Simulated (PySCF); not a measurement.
Structure problem from calculated spectra and properties.

Formula: C3H5FO2.

| Item | Value |
| --- | --- |
| XPS | C1s 292.8, C1s 294.1, C1s 294.9, O1s 539.2, O1s 539.4, F1s 692.6 eV [ΔSCF SCAN, pcX-2 on the ionised atom, pcseg-1 elsewhere, spin-free X2C] |
| Polarisability | 42.9 au [wB97X-D/def2-SVPD] |
| Dipole | 1.09 D [wB97X-D/def2-SVPD] |
| Rotational structure | rotational constants A, B, C: 6.675, 3.647, 2.828 GHz [GFN2-xTB] |
| Triplet | lowest triplet excitation (Tamm–Dancoff): 7.88 eV [TDA wB97X-D/def2-SVPD] |
| UV, strongest line | among the 8 lowest singlet transitions: S4 at 9.07 eV (137 nm, f = 0.049) [TDDFT wB97X-D/def2-SVPD] |
| UV, first state | lowest singlet excitation: 8.01 eV (155 nm, f = 0.009) [TDDFT wB97X-D/def2-SVPD] |

Electronic properties: PySCF, gas phase, density fitting. Levels stand in brackets. One conformer (not necessarily the lowest) at the GFN2-xTB geometry, without solvent, vibrations or thermal averaging.

Task: Propose a structure and show how it fits.

Result: Numbering: `[F:1][C@@H:2]1[CH2:3][O:4][CH2:5][O:6]1`. Its formula, C3H5FO2, gives 1 degree of unsaturation: 1 ring and 0 π bonds in the structure found. The core levels belong to: C1s 292.8 eV, sp3 carbon bound to oxygen [C3]; C1s 294.1 eV, sp3 carbon bearing two oxygens [C5]; C1s 294.9 eV, sp3 C–F carbon [C2]; O1s 539.2 eV, cyclic ether oxygen [O4]; O1s 539.4 eV, cyclic ether oxygen [O6]; F1s 692.6 eV, alkyl fluorine [F1]. The optimised geometry has point group C1 and is an asymmetric top. Structure: `F[C@@H]1COCO1`. Computed isomers that give other values at the same levels: `COCC(=O)F` (rotational constant A: 7.698 GHz; this holds for the one conformer computed); `CC(=O)OCF` (rotational constant A: 9.067 GHz; this holds for the one conformer computed); `CO[C@@H]1O[C@@H]1F` (core binding energies: C1s 292.6, C1s 294.0, C1s 294.8, O1s 539.2, O1s 539.2, F1s 693.1 eV). The assignments are read from this structure; whether some other isomer fits the data as well wasn't checked. The mirror image fits equally.

Time and hardware: 5 timed runs behind this (inputs of 11 atoms) needed 13 to 45 s of wall time each (median 38 s), on one thread of Arm Neoverse V1 or Arm Neoverse V2 (where recorded). Among them: TDDFT wB97X-D/def2-SVPD, 38 s. Some hosts were shared with other jobs, which can slow a run.
